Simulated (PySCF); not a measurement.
**Basis-set dependence of population analyses: 1-fluoropropane**

Compound: 1-fluoropropane, C3H7F.
SMILES with atom numbers: `[CH3:1][CH2:2][CH2:3][F:4]` (hydrogens: H5, H6, H7 on C1; H8, H9 on C2; H10, H11 on C3)

PBE0 throughout (PySCF), one geometry, spherical d and f functions. One conformer (not necessarily the lowest) at the PBE0-D3(BJ)/def2-SVP geometry, without solvent, vibrations or thermal averaging. Atoms taken as equivalent share a column and are averaged.

Mulliken charges (e):

```csv
basis,functions,C1,C2,C3,F4,H5/H6/H7,H8/H9,H10/H11
STO-3G,27,-0.233,-0.152,-0.037,-0.119,+0.080,+0.080,+0.071
6-31G,50,-0.492,-0.360,+0.027,-0.351,+0.172,+0.173,+0.157
6-31G*,70,-0.528,-0.368,+0.051,-0.345,+0.180,+0.174,+0.151
def2-SVP,91,-0.095,-0.154,+0.238,-0.286,+0.048,+0.047,+0.030
pcSseg-1,103,-0.299,-0.328,+0.158,-0.342,+0.120,+0.123,+0.102
"6-311+G(2d,p)",150,-0.472,-0.201,-0.051,-0.264,+0.149,+0.139,+0.133
def2-TZVP,166,-0.374,-0.181,+0.016,-0.236,+0.125,+0.103,+0.097
```

IAO charges (e):

| basis | functions | C1 | C2 | C3 | F4 | H5/H6/H7 | H8/H9 | H10/H11 |
| --- | --- | --- | --- | --- | --- | --- | --- | --- |
| STO-3G | 27 | -0.394 | -0.277 | -0.095 | -0.146 | +0.134 | +0.136 | +0.119 |
| 6-31G | 50 | -0.434 | -0.275 | +0.010 | -0.312 | +0.148 | +0.145 | +0.139 |
| 6-31G* | 70 | -0.414 | -0.264 | +0.050 | -0.319 | +0.140 | +0.137 | +0.127 |
| def2-SVP | 91 | -0.403 | -0.257 | +0.055 | -0.323 | +0.136 | +0.134 | +0.126 |
| pcSseg-1 | 103 | -0.413 | -0.263 | +0.051 | -0.331 | +0.140 | +0.137 | +0.131 |
| 6-311+G(2d,p) | 150 | -0.427 | -0.268 | +0.046 | -0.339 | +0.145 | +0.142 | +0.136 |
| def2-TZVP | 166 | -0.427 | -0.269 | +0.050 | -0.338 | +0.144 | +0.141 | +0.134 |

Hirshfeld charges (e):

```tsv
basis	functions	C1	C2	C3	F4	H5/H6/H7	H8/H9	H10/H11
STO-3G	27	-0.042	-0.018	+0.062	-0.089	+0.015	+0.014	+0.007
6-31G	50	-0.102	-0.057	+0.039	-0.139	+0.036	+0.037	+0.039
6-31G*	70	-0.102	-0.059	+0.035	-0.126	+0.035	+0.037	+0.037
def2-SVP	91	-0.115	-0.069	+0.027	-0.118	+0.038	+0.041	+0.039
pcSseg-1	103	-0.117	-0.073	+0.027	-0.121	+0.039	+0.042	+0.042
6-311+G(2d,p)	150	-0.117	-0.079	+0.022	-0.126	+0.041	+0.045	+0.044
def2-TZVP	166	-0.120	-0.078	+0.020	-0.121	+0.041	+0.045	+0.043
```

ESP-fitted charges (e):

| basis | functions | C1 | C2 | C3 | F4 | H5/H6/H7 | H8/H9 | H10/H11 |
| --- | --- | --- | --- | --- | --- | --- | --- | --- |
| STO-3G | 27 | -0.330 | +0.064 | -0.029 | -0.111 | +0.090 | +0.021 | +0.046 |
| 6-31G | 50 | -0.259 | +0.038 | +0.179 | -0.283 | +0.074 | +0.018 | +0.033 |
| 6-31G* | 70 | -0.321 | +0.126 | +0.030 | -0.207 | +0.085 | +0.005 | +0.053 |
| def2-SVP | 91 | -0.234 | +0.097 | +0.105 | -0.236 | +0.063 | +0.002 | +0.037 |
| pcSseg-1 | 103 | -0.266 | +0.149 | +0.087 | -0.248 | +0.069 | -0.009 | +0.045 |
| 6-311+G(2d,p) | 150 | -0.282 | +0.126 | +0.046 | -0.241 | +0.076 | +0.004 | +0.057 |
| def2-TZVP | 166 | -0.284 | +0.140 | +0.042 | -0.229 | +0.075 | 0.000 | +0.054 |

Some averages cover members that differ in this geometry, most widely: H8/H9, ESP-fitted in 6-31G +0.002 to +0.035; H8/H9, ESP-fitted in 6-311+G(2d,p) -0.012 to +0.020; H8/H9, ESP-fitted in def2-TZVP -0.015 to +0.015; H5/H6/H7, Mulliken in def2-TZVP +0.111 to +0.137 e.

**Question.** Which scheme is steadiest as the basis changes?

**Answer.** Largest range over the bases for any column: Hirshfeld 0.08 e, IAO 0.19 e, ESP-fitted 0.21 e, Mulliken 0.43 e. Hirshfeld charges move least and Mulliken charges most, counted in e. Without the minimal STO-3G basis the ranges are Hirshfeld 0.02, IAO 0.04, ESP-fitted 0.15, Mulliken 0.43 e.

**Question.** How much do the charges still move between the two largest bases, 6-311+G(2d,p) and def2-TZVP?

**Answer.** At most, over all atoms: Mulliken 0.098 e, IAO 0.004 e, Hirshfeld 0.005 e, ESP-fitted 0.014 e.

**Question.** What do the same runs give for the total energy, the frontier levels and the dipole moment?

**Answer.** 
| basis | energy (Eh) | HOMO (eV) | LUMO (eV) | μ (D) |
| --- | --- | --- | --- | --- |
| STO-3G | -215.2919 | -5.05 | 9.14 | 0.97 |
| 6-31G | -218.0750 | -8.98 | 2.83 | 1.94 |
| 6-31G* | -218.1213 | -8.92 | 2.91 | 1.60 |
| def2-SVP | -217.9670 | -9.09 | 1.90 | 1.69 |
| pcSseg-1 | -218.1068 | -9.20 | 1.54 | 1.80 |
| 6-311+G(2d,p) | -218.1984 | -9.26 | 0.39 | 1.83 |
| def2-TZVP | -218.2171 | -9.21 | 1.29 | 1.74 |

The dipole is fixed by the density alone, so its range of 0.97 D shows that the density itself changes with the basis, not only its division among atoms.

Wall time of the runs with 11 atoms in the input: PBE0/STO-3G NMR shielding, 2.2 s; PBE0/6-31G NMR shielding, 4.1 s; PBE0/6-31G* NMR shielding, 5.7 s; PBE0/def2-SVP NMR shielding, 7 s; PBE0/pcSseg-1 NMR shielding, 7.2 s; PBE0/6-311+G(2d,p) NMR shielding, 17 s; PBE0/def2-TZVP NMR shielding, 22 s. They ran on one thread of Intel Xeon Platinum 8488C (where recorded). This isn't a like-for-like benchmark. Some hosts were shared with other jobs.
